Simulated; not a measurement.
**Molecular dynamics of BH3**

Input:

```yaml
crystal:
  periodic: [false, false, false]
  atoms:
    - { symbol: B, position_ang: [0.0, 0.0, -1.0e-06] }
    - { symbol: H, position_ang: [0.0, 0.0, 1.199481] }
    - { symbol: H, position_ang: [1.038783, 0.0, -0.59974] }
    - { symbol: H, position_ang: [-1.038783, 0.0, -0.59974] }
basis:
  gaussian: { orbitals: def2-TZVP }
hamiltonian:
  xc: pbe
md:
  timestep: 0.5
  n_steps: 500
  ensemble: nvt_langevin
  temperature: 400.0
  initial_velocities: maxwell_boltzmann
  seed: 396647
  friction: 0.02
```

Launched with:

```bash
$ dft run input.yaml --threads 1 --pin off --max-ram 2048MiB --backend cpu --events-out ev --progress --plain --runs-dir out
```

It starts from a relaxed structure.

Output, in part (step lines, the closing report, with atoms numbered from 0):

```
md step     0: t =     0.00 fs  T =   300.0 K  F+E_penalty+E_count = -722.52593670 eV  E_kin = 0.155112 eV  (21 SCF iters)
md step     1: t =     0.50 fs  T =   280.0 K  F+E_penalty+E_count = -722.52406510 eV  E_kin = 0.144750 eV  (23 SCF iters)
md step     2: t =     1.00 fs  T =   289.8 K  F+E_penalty+E_count = -722.51881605 eV  E_kin = 0.149836 eV  (23 SCF iters)
md step     3: t =     1.50 fs  T =   257.9 K  F+E_penalty+E_count = -722.51094937 eV  E_kin = 0.133324 eV  (23 SCF iters)
md step     4: t =     2.00 fs  T =   203.2 K  F+E_penalty+E_count = -722.50189091 eV  E_kin = 0.105054 eV  (24 SCF iters)
md step     5: t =     2.50 fs  T =   186.3 K  F+E_penalty+E_count = -722.49256431 eV  E_kin = 0.096346 eV  (25 SCF iters)
md step     6: t =     3.00 fs  T =   143.5 K  F+E_penalty+E_count = -722.48342220 eV  E_kin = 0.074170 eV  (25 SCF iters)
md step     7: t =     3.50 fs  T =   150.9 K  F+E_penalty+E_count = -722.47622825 eV  E_kin = 0.077996 eV  (24 SCF iters)
[... lines left out ...]
md step   497: t =   248.50 fs  T =   275.0 K  F+E_penalty+E_count = -722.40217713 eV  E_kin = 0.142187 eV  (24 SCF iters)
md step   498: t =   249.00 fs  T =   238.9 K  F+E_penalty+E_count = -722.37809616 eV  E_kin = 0.123530 eV  (24 SCF iters)
md step   499: t =   249.50 fs  T =   198.0 K  F+E_penalty+E_count = -722.35960197 eV  E_kin = 0.102374 eV  (24 SCF iters)
md step   500: t =   250.00 fs  T =   176.5 K  F+E_penalty+E_count = -722.34955414 eV  E_kin = 0.091250 eV  (21 SCF iters)
Total energy: -722.34958847 eV, -26.5458577503 hartree
Atom 0 at    -0.259369     0.649953     0.092113 Å, force    -0.640691    -1.787791     0.066451 eV/Å
Atom 1 at    -0.724396     1.723620    -0.248747 Å, force     0.470362    -0.291879     0.236652 eV/Å
Atom 2 at    -0.559733     0.086034     1.193156 Å, force     0.445863     0.965454    -0.963239 eV/Å
Atom 3 at     0.304448    -0.149867    -0.709537 Å, force    -0.275534     1.114216     0.660136 eV/Å
Dipole moment:     0.026794     0.038218     0.004665 e Å
```

The steps, from the saved trajectory:

| time (fs) | T (K) | potential energy less start (eV) |
| --- | --- | --- |
| 0 | 300 | 0.000 |
| 8 | 141 | 0.064 |
| 16 | 191 | 0.026 |
| 24 | 100 | 0.069 |
| 32 | 179 | 0.077 |
| 40 | 276 | 0.026 |
| 48 | 299 | 0.019 |
| 56 | 248 | 0.090 |
| 64 | 314 | 0.031 |
| 72 | 377 | 0.047 |
| 80 | 447 | 0.034 |
| 88 | 235 | 0.086 |
| 96 | 399 | 0.016 |
| 104 | 249 | 0.103 |
| 112 | 411 | 0.066 |
| 120 | 181 | 0.105 |
| 128 | 279 | 0.059 |
| 136 | 364 | 0.127 |
| 144 | 511 | 0.048 |
| 152 | 398 | 0.164 |
| 160 | 574 | 0.072 |
| 168 | 687 | 0.100 |
| 176 | 468 | 0.032 |
| 184 | 326 | 0.146 |
| 192 | 349 | 0.152 |
| 200 | 495 | 0.098 |
| 208 | 662 | 0.116 |
| 216 | 524 | 0.100 |
| 224 | 309 | 0.169 |
| 232 | 498 | 0.071 |
| 240 | 326 | 0.060 |
| 248 | 322 | 0.098 |

All steps were run. A run of 0.25 ps of so small a system gives no equilibrium averages.

The same pairs are bonded in the first frame and the last. Pairs count as bonded within 1.25 times the sum of covalent radii (0.12 Å more for H–H).

Last frame:

```xyz
4
Properties=species:S:1:pos:R:3
B -0.259 0.650 0.092
H -0.724 1.724 -0.249
H -0.560 0.086 1.193
H 0.304 -0.150 -0.710
```

Run time: 83 s on 1 thread of AMD EPYC 9R45 96-Core Processor (Zen 5), on a shared host, peak memory 0.093 GiB.
